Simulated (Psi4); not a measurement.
# A workflow on [NO2]− (nitrite)

We compute a geometry optimisation (B3LYP-D3(BJ)/6-31G*), then vibrational wavenumbers, then the energy (SCS-MP2/aug-cc-pVDZ), then the vertical excitations (TDA-B3LYP/6-31G*) of [NO2]− (nitrite). 

The calculation is run with Psi4 1.11.

### Step 1. The molecule

[NO2]−: 3 atoms, total charge -1, spin state singlet. As SMILES, `O=N[O-]`. All atoms were displaced at random from a relaxed shape. The run starts from this shape.

Bond lengths: O1–N2 1.226 Å, N2–O3 1.216 Å. Angles: O1–N2–O3 119.5°.

### Step 2. A structure relaxation at B3LYP-D3(BJ)/6-31G(d) (density fitting, Cartesian functions) (run 1)

The input, no2.xyz:

```xyz
3
NO2
O      0.280938     1.006725     0.189863
N      0.268049    -0.217959     0.136213
O     -0.660124    -0.784497    -0.408750
```

The input, no2.py:

```python
import psi4

psi4.set_memory('1600 MB')
psi4.set_num_threads(1)
psi4.set_output_file('output.dat', False)

with open('no2.xyz') as f:
    atoms = ''.join(f.readlines()[2:])
geom = psi4.geometry('-1 1\n' + atoms + 'symmetry c1')

psi4.set_options({
    'basis': '6-31G*',
    'reference': 'rks',
    'geom_maxiter': 60,
})

e = psi4.optimize("b3lyp-d3(bj)")
print(f'total energy {e:.8f} hartree = {e * 27.211386:.5f} eV')
print(geom.to_string(dtype='xyz', units='Angstrom'))
```

Run with:

```
python no2.py
```

output.dat:

```text
Psi4 1.11 release

gradient() will perform analytic gradient computation.

   => Loading Basis Set <=

    Name: 6-31G*
    Role: ORBITAL
    Keyword: BASIS

   => B3LYP-D3(BJ): Empirical Dispersion <=

        s6 =       1.000000
        s8 =       1.988900
        a1 =       0.398100
        a2 =       4.421100

         ---------------------------------------------------------
                                   SCF
                              RKS Reference
                        1 Threads,   1525 MiB Core
         ---------------------------------------------------------

  ==> Geometry <==

    Molecular point group: c1
    Full point group: Cs

    Geometry (in Angstrom), charge = -1, multiplicity = 1:

       Center              X                  Y                   Z               Mass
    ------------   -----------------  -----------------  -----------------  -----------------
         O            0.398771260546     0.996342714521     0.000000000000    15.994914619570
         N            0.361188389347    -0.229007389110    -0.000000000000    14.003074004430
         O           -0.714980997569    -0.795853528205    -0.000000000000    15.994914619570

  Running in c1 symmetry.

  Rotational constants: A =      4.57843  B =      0.47342  C =      0.42905 [cm^-1]
  Rotational constants: A = 137257.89139  B =  14192.72830  C =  12862.70049 [MHz]
  Nuclear repulsion =   64.586411356625035

  Charge       = -1
  Multiplicity = 1
  Electrons    = 24
  Nalpha       = 12
  Nbeta        = 12

  ==> Algorithm <==

  SCF Algorithm Type is DF.
  DIIS enabled.
  MOM disabled.
  Fractional occupation disabled.
  Guess Type is SAD.
  Energy threshold   = 1.00e-08
  Density threshold  = 1.00e-08
  Integral threshold = 1.00e-12

  ==> Primary Basis <==

  Basis Set: 6-31G*
    Blend: 6-31G*
    Number of shells: 18
    Number of basis functions: 45
    Number of Cartesian functions: 45
    Spherical Harmonics?: false
    Max angular momentum: 2

  ==> DFT Potential <==

   => LibXC <=

    Version 7.1.2

   => Composite Functional: B3LYP-D3BJ2B <=

    B3LYP-d3bj2b Hyb-GGA Exchange-Correlation Functional

    Deriv               =              1
    GGA                 =           TRUE
    Meta                =          FALSE

    Exchange Hybrid     =           TRUE
    MP2 Hybrid          =          FALSE

   => Exchange Functionals <=

    0.0800   Slater exchange
    0.7200         Becke 88

   => Exact (HF) Exchange <=

    0.2000               HF

   => Correlation Functionals <=

    0.1900   Vosko, Wilk & Nusair (VWN5_RPA)
    0.8100   Lee, Yang & Parr

   => LibXC Density Thresholds  <==

    XC_HYB_GGA_XC_B3LYP:  1.00E-15

   => Molecular Quadrature <=

    Radial Scheme          =       TREUTLER
    Pruning Scheme         =           NONE
    Nuclear Scheme         =       TREUTLER

    Blocking Scheme        =         OCTREE
    BS radius alpha        =              1
    Pruning alpha          =              1
    Radial Points          =             75
    Spherical Points       =            302
    Total Points           =          63365
    Total Blocks           =            540
    Max Points             =            256
    Max Functions          =             45
    Weights Tolerance      =       1.00E-15

   => Loading Basis Set <=

    Name: (6-31G* AUX)
    Role: JKFIT
    Keyword: DF_BASIS_SCF

  ==> Integral Setup <==

  DFHelper Memory: AOs need 0.005 GiB; user supplied 1.040 GiB.
  SCF_SUBTYPE=INCORE selected. In-core MEM_DF algorithm will be used.
  Using in-core AOs.

  ==> MemDFJK: Density-Fitted J/K Matrices <==

    J tasked:                   Yes
    K tasked:                   Yes
    wK tasked:                   No
    Memory [MiB]:              1064
    Algorithm:                 Core
    Schwarz Cutoff:           1E-12
    Mask sparsity (%):       0.0988
    Fitting Condition:        1E-10

   => Auxiliary Basis Set <=

  Basis Set: (6-31G* AUX)
    Blend: CC-PVDZ-JKFIT
    Number of shells: 72
    Number of basis functions: 243
    Number of Cartesian functions: 243
    Spherical Harmonics?: false
    Max angular momentum: 3

  Cached 100.0% of DFT collocation blocks in 0.078 [GiB].

  Minimum eigenvalue in the overlap matrix is 4.7695418296E-03.
  Reciprocal condition number of the overlap matrix is 8.3566119087E-04.
    Using symmetric orthogonalization.

  ==> Pre-Iterations <==

  SCF Guess: Superposition of Atomic Densities via on-the-fly atomic UHF (no occupation information).

   -------------------------
    Irrep   Nso     Nmo
   -------------------------
     A         45      45
   -------------------------
    Total      45      45
   -------------------------

  ==> Iterations <==

                           Total Energy        Delta E     RMS |[F,P]|

   @DF-RKS iter SAD:  -204.73861119286789   -2.04739e+02   0.00000e+00
   @DF-RKS iter   1:  -204.95590179821977   -2.17291e-01   1.45612e-02 ADIIS/DIIS
   @DF-RKS iter   2:  -204.88284912683926    7.30527e-02   1.82285e-02 ADIIS/DIIS
   @DF-RKS iter   3:  -205.10478860360604   -2.21939e-01   3.47989e-03 ADIIS/DIIS
   @DF-RKS iter   4:  -205.11423308415195   -9.44448e-03   5.57666e-04 ADIIS/DIIS
   @DF-RKS iter   5:  -205.11432591337604   -9.28292e-05   4.25002e-04 ADIIS/DIIS
   @DF-RKS iter   6:  -205.11446308317463   -1.37170e-04   7.05353e-05 DIIS
   @DF-RKS iter   7:  -205.11446695253321   -3.86936e-06   3.42786e-06 DIIS
   @DF-RKS iter   8:  -205.11446696105466   -8.52145e-09   5.27206e-07 DIIS
   @DF-RKS iter   9:  -205.11446696127442   -2.19757e-10   4.13520e-08 DIIS
   @DF-RKS iter  10:  -205.11446696127618   -1.76215e-12   5.20843e-09 DIIS
  Energy and wave function converged.

[... 29 lines left out ...]
  @DF-RKS Final Energy:  -205.11446696127618
[... 6 lines left out ...]
    DFT Exchange-Correlation Energy =     -19.6917315836711140
[... 17 lines left out ...]
 Dipole X            :          0.0294204           -0.0025685            0.0268520
[... 113 lines left out ...]
	                                 ==> Convergence Check <==
[... 83 lines left out ...]
    Weights Tolerance      =       1.00E-15
[... 43 lines left out ...]
   @DF-RKS iter   2:  -205.12016093665858   -1.74833e-04   8.13628e-04 ADIIS/DIIS
[... 3 lines left out ...]
   @DF-RKS iter   6:  -205.12065880249261   -1.26003e-06   6.74191e-06 DIIS
[... 3 lines left out ...]
  Energy and wave function converged.
[... 17 lines left out ...]
    One-Electron Energy =                -413.9813735356379993
[... 3 lines left out ...]
    VV10 Nonlocal Energy =                  0.0000000000000000
[... 17 lines left out ...]
 Dipole Z            :          0.0000000            0.0000000            0.0000000
[... 87 lines left out ...]
	   Step    Total Energy     Delta E     Max Force     RMS Force      Max Disp      RMS Disp
[... 87 lines left out ...]
   @DF-RKS iter   0:  -205.09899768507515   -2.05099e+02   3.82374e-03
[... 3 lines left out ...]
   @DF-RKS iter   4:  -205.12115208662360    6.22034e-06   1.52269e-04 ADIIS/DIIS
[... 3 lines left out ...]
   @DF-RKS iter   8:  -205.12117079651455   -2.10889e-11   3.49245e-08 DIIS
[... 14 lines left out ...]
  @DF-RKS Final Energy:  -205.12117079651557
[... 6 lines left out ...]
    DFT Exchange-Correlation Energy =     -19.6165121317763074
[... 17 lines left out ...]
 Dipole X            :          0.0760658           -0.0027773            0.0732886
[... 82 lines left out ...]
	                                 ==> Convergence Check <==
[... 72 lines left out ...]
    Weights Tolerance      =       1.00E-15
[... 23 lines left out ...]
   @DF-RKS iter   2:  -205.12146623167021    2.93864e-04   7.36752e-04 ADIIS/DIIS
[... 3 lines left out ...]
   @DF-RKS iter   6:  -205.12186769868592   -1.96493e-09   3.06073e-07 DIIS
[... 9 lines left out ...]
    Final Occupation by Irrep:
[... 11 lines left out ...]
    Two-Electron Energy =                 164.3911240132803755
[... 3 lines left out ...]
    Total Energy =                       -205.1218676987616618
[... 57 lines left out ...]
    Weights Tolerance      =       1.00E-15
[... 48 lines left out ...]
	  Convergence Criteria     1.00e-06 *    3.00e-04 *             o    1.20e-03 *             o
[... 86 lines left out ...]
   @DF-RKS iter   1:  -205.12187701682245    1.68447e-03   4.92912e-05 DIIS
[... 3 lines left out ...]
   @DF-RKS iter   5:  -205.12187891641653   -5.96790e-08   7.06006e-07 DIIS
[... 3 lines left out ...]
  Energy and wave function converged.
[... 17 lines left out ...]
    One-Electron Energy =                -412.2915795147509925
[... 3 lines left out ...]
    VV10 Nonlocal Energy =                  0.0000000000000000
[... 17 lines left out ...]
 Dipole Z            :          0.0000000            0.0000000            0.0000000
[... 87 lines left out ...]
	   Step    Total Energy     Delta E     Max Force     RMS Force      Max Disp      RMS Disp
[... 87 lines left out ...]
   @DF-RKS iter   0:  -205.12217944120218   -2.05122e+02   3.58778e-05
[... 3 lines left out ...]
   @DF-RKS iter   4:  -205.12187939162925   -3.48356e-09   1.86532e-06 DIIS
[... 3 lines left out ...]
  Energy and wave function converged.
[... 17 lines left out ...]
    One-Electron Energy =                -412.3176536437235313
[... 3 lines left out ...]
    VV10 Nonlocal Energy =                  0.0000000000000000
[... 17 lines left out ...]
 Dipole Z            :          0.0000000            0.0000000            0.0000000
[... 87 lines left out ...]
	   Step    Total Energy     Delta E     Max Force     RMS Force      Max Disp      RMS Disp
[... 87 lines left out ...]
   @DF-RKS iter   0:  -205.12197151345077   -2.05122e+02   2.25577e-05
[... 3 lines left out ...]
   @DF-RKS iter   4:  -205.12187950779668   -7.84127e-10   6.07560e-07 DIIS
[... 3 lines left out ...]
  Energy and wave function converged.
[... 1 line left out ...]
  ==> Post-Iterations <==

   Electrons on quadrature grid:
      Ntotal   =   23.9999986642 ; deviation = -1.336e-06

    Orbital Energies [Eh]
    ---------------------

    Doubly Occupied:

       1A    -18.864545     2A    -18.864494     3A    -14.186054
       4A     -0.859496     5A     -0.692736     6A     -0.322324
       7A     -0.187032     8A     -0.173625     9A     -0.168286
      10A     -0.005995    11A      0.018610    12A      0.056157

    Virtual:

      13A      0.242392    14A      0.554957    15A      0.589114
      16A      0.906709    17A      0.908628    18A      0.928055
      19A      0.944617    20A      1.121391    21A      1.137145
[... 7 lines of this table left out ...]
      43A      3.634557    44A      3.882207    45A      3.974894

    Final Occupation by Irrep:
              A
    DOCC [    12 ]
    NA   [    12 ]
    NB   [    12 ]

  @DF-RKS Final Energy:  -205.12187950807802

   => Energetics <=

    Nuclear Repulsion Energy =             62.3409067415318248
    One-Electron Energy =                -412.3249063966736117
    Two-Electron Energy =                 164.4936725122455812
    DFT Exchange-Correlation Energy =     -19.6300277937172609
    Empirical Dispersion Energy =          -0.0015245714645280
    VV10 Nonlocal Energy =                  0.0000000000000000
    Total Energy =                       -205.1218795080780239

Computation Completed

Properties will be evaluated at   0.000000,   0.000000,   0.000000 [a0]

Properties computed using the SCF density matrix

 Multipole Moments:

 ------------------------------------------------------------------------------------
     Multipole            Electronic (a.u.)      Nuclear  (a.u.)        Total (a.u.)
 ------------------------------------------------------------------------------------

 L = 1.  Multiply by 2.5417464519 to convert [e a0] to [Debye]
 Dipole X            :          0.0906708           -0.0028408            0.0878300
 Dipole Y            :         -0.0568975            0.0017700           -0.0551275
 Dipole Z            :          0.0000000            0.0000000            0.0000000
 Magnitude           :                                                    0.1036974

 ------------------------------------------------------------------------------------

	total time  =          1 seconds =       0.02 minutes

         ------------------------------------------------------------
                                   SCF GRAD
         ------------------------------------------------------------

  ==> Geometry <==

    Molecular point group: c1
    Full point group: Cs

    Geometry (in Angstrom), charge = -1, multiplicity = 1:

       Center              X                  Y                   Z               Mass
    ------------   -----------------  -----------------  -----------------  -----------------
         O            0.394282910821     1.022711997907     0.000000000000    15.994914619570
         N            0.399484662194    -0.248907075929    -0.000000000000    14.003074004430
         O           -0.744019900445    -0.804801225180    -0.000000000000    15.994914619570

  Nuclear repulsion =   62.340906741531825

   => Molecular Quadrature <=

    Radial Scheme          =       TREUTLER
    Pruning Scheme         =           NONE
    Nuclear Scheme         =       TREUTLER

    Blocking Scheme        =         OCTREE
    BS radius alpha        =              1
    Pruning alpha          =              1
    Radial Points          =             75
    Spherical Points       =            302
    Total Points           =          63409
    Total Blocks           =            543
    Max Points             =            254
    Max Functions          =             45
    Weights Tolerance      =       1.00E-15

  -Total Gradient:
     Atom            X                  Y                   Z
    ------   -----------------  -----------------  -----------------
       1        0.000010943404     0.000051355019     0.000000000000
       2       -0.000085973081    -0.000074958434     0.000000000000
       3        0.000074483861     0.000023813529     0.000000000000

	total time  =          0 seconds =       0.00 minutes

    			-----------------------------------------

    			 OPTKING 3.0: for geometry optimizations

    			        with contributions from

    			-----------------------------------------

	                            ===> Fragment 1 <==

	 Z (Atomic Numbers)          Masses                          Geom
	       8.000000            15.994915          0.74508672  1.93264558  0.00000000
	       7.000000            14.003074          0.75491660 -0.47036620 -0.00000000
	       8.000000            15.994915         -1.40599384 -1.52085390 -0.00000000

	 - Coordinate -           - BOHR/RAD -       - ANG/DEG -
	 R(1,2)           =         2.403032           1.271630
	 R(2,3)           =         2.402719           1.271464
	 B(1,2,3)         =         2.019197         115.691493

	        --- Internal Coordinate Step in ANG or DEG, aJ/ANG or AJ/DEG ---
	-------------------------------------------------------------------------------
	           Coordinate      Previous         Force          Change          New
	           ----------      --------        ------          ------        ------
	               R(1,2)       1.27163       -0.00042       -0.00007       1.27156
	               R(2,3)       1.27146        0.00064        0.00008       1.27155
	             B(1,2,3)     115.69149       -0.00000       -0.00223     115.68926
	-------------------------------------------------------------------------------

	                                 ==> Convergence Check <==

	Measures of convergence in internal coordinates in au.

	Criteria marked as inactive (o), active & met (*), and active & unmet ( ).

	----------------------------------------------------------------------------------------------
	   Step    Total Energy     Delta E     Max Force     RMS Force      Max Disp      RMS Disp
	----------------------------------------------------------------------------------------------
	  Convergence Criteria     1.00e-06 *    3.00e-04 *             o    1.20e-03 *             o
	----------------------------------------------------------------------------------------------
	     7    -205.12187951   -1.14e-07 *    7.75e-05 *    5.59e-05 o    1.53e-04 *    1.17e-04 o  ~
	----------------------------------------------------------------------------------------------

Next Geometry in Ang
	Fragment 1 (Ang)

	    O   0.3942721797   1.0226796395   0.0000000000
	    N   0.3995258329  -0.2488720006  -0.0000000000
	    O  -0.7440503400  -0.8048039422  -0.0000000000

    Final optimized geometry and variables:
    Molecular point group: c1
    Full point group: Cs

    Geometry (in Angstrom), charge = -1, multiplicity = 1:

    O            0.394282910821     1.022711997907     0.000000000000
    N            0.399484662194    -0.248907075929    -0.000000000000
    O           -0.744019900445    -0.804801225180    -0.000000000000

[set-up sections that repeat, and orbital energies of the middle runs, are left out above]
```

Standard output:

```text
Optimizer: Optimization complete!
total energy -205.12187951 hartree = -5581.65064 eV
3
-1 1 NO2
O                     0.394282910821     1.022711997907     0.000000000000
N                     0.399484662194    -0.248907075929     0.000000000000
O                    -0.744019900445    -0.804801225180     0.000000000000
```

Run time: 9.3 s. Hardware: 1 thread of Intel Xeon 6975P-C (Granite Rapids), shared host; peak memory 0.31 GiB.

Step by step:

| step | energy from the first frame kept (eV) | largest force (eV/Å) |
| --- | --- | --- |
| 0 | 0.0000 | 4.8787 |
| 1 | -0.1685 | 1.2905 |
| 2 | -0.1824 | 0.8916 |
| 3 | -0.2014 | 0.1573 |
| 4 | -0.2017 | 0.0413 |
| 5 | -0.2017 | 0.0197 |
| 6 | -0.2017 | 0.0059 |

After the run. Bond lengths: O1–N2 1.272 Å, N2–O3 1.271 Å. Angles: O1–N2–O3 115.7°.

### Step 3. The harmonic vibrations at B3LYP-D3(BJ)/6-31G(d) (density fitting, Cartesian functions) (run 2)

The input, input.dat:

```
memory 1.6 GB

molecule {
  -1 1
  O      0.276602     1.033080     0.188415
  N      0.301728    -0.237848     0.154455
  O     -0.685272    -0.793440    -0.423273
  symmetry c1
}

set {
  basis 6-31G*
  t 400.0
  rotational_symmetry_number 2
}

e = freq('b3lyp-d3bj')
```

Run with:

```
psi4 input.dat output.dat -n 1
```

output.dat (excerpt; [...] marks lines left out):

```text
[...]
  Running in c1 symmetry.
[...]
  Nuclear repulsion =   62.340900499645244
[...]
  Multiplicity = 1
[...]
  Nalpha       = 12
  Nbeta        = 12
[...]
    Number of basis functions: 45
[...]
   @DF-RKS iter   1:  -204.96136208261419   -4.07335e-01   1.47676e-02 DIIS/ADIIS
[...]
   @DF-RKS iter  10:  -205.12187950810073   -1.93268e-12   8.41803e-09 DIIS
[...]
  @DF-RKS Final Energy:  -205.12187950810073
   => Energetics <=
    Nuclear Repulsion Energy =             62.3408914732839534
    One-Electron Energy =                -412.3248776226743644
    Two-Electron Energy =                 164.4936586800715190
    DFT Exchange-Correlation Energy =     -19.6300274673396196
    Empirical Dispersion Energy =          -0.0015245714421811
    VV10 Nonlocal Energy =                  0.0000000000000000
    Total Energy =                       -205.1218795081007329
[...]
 Multipole Moments:
 ------------------------------------------------------------------------------------
     Multipole            Electronic (a.u.)      Nuclear  (a.u.)        Total (a.u.)
 ------------------------------------------------------------------------------------
 L = 1.  Multiply by 2.5417464519 to convert [e a0] to [Debye]
 Dipole X            :          0.0906711           -0.0028408            0.0878304
 Dipole Y            :         -0.0568974            0.0017700           -0.0551274
 Dipole Z            :          0.0001173           -0.0000037            0.0001137
 Magnitude           :                                                    0.1036977
[...]
  -Total Gradient:
     Atom            X                  Y                   Z
    ------   -----------------  -----------------  -----------------
       1        0.000010878469     0.000051722791    -0.000000009444
       2       -0.000085455686    -0.000075177648    -0.000000058850
       3        0.000074031305     0.000023665135     0.000000067640
[...]
  ==> Harmonic Vibrational Analysis <==
[...]
  Freq [cm^-1]                 792.7707           1339.1411           1377.7953
[...]
  IR activ [km/mol]             6.9789             415.1315            17.3791
[...]
  Total E_0, Enthalpy at 0 [K]                                                         -205.11388381 [Eh]
[...]
  Total H, Enthalpy at  400.00 [K]                                                     -205.10850120 [Eh]
[...]
  Total G, Gibbs energy at  400.00 [K]                                                 -205.14635249 [Eh]
[...]
```

It took 17 s on 1 thread of Intel Xeon 6975P-C (Granite Rapids), shared host; peak memory 0.31 GiB.

(Part 1 of 2 ends here.)
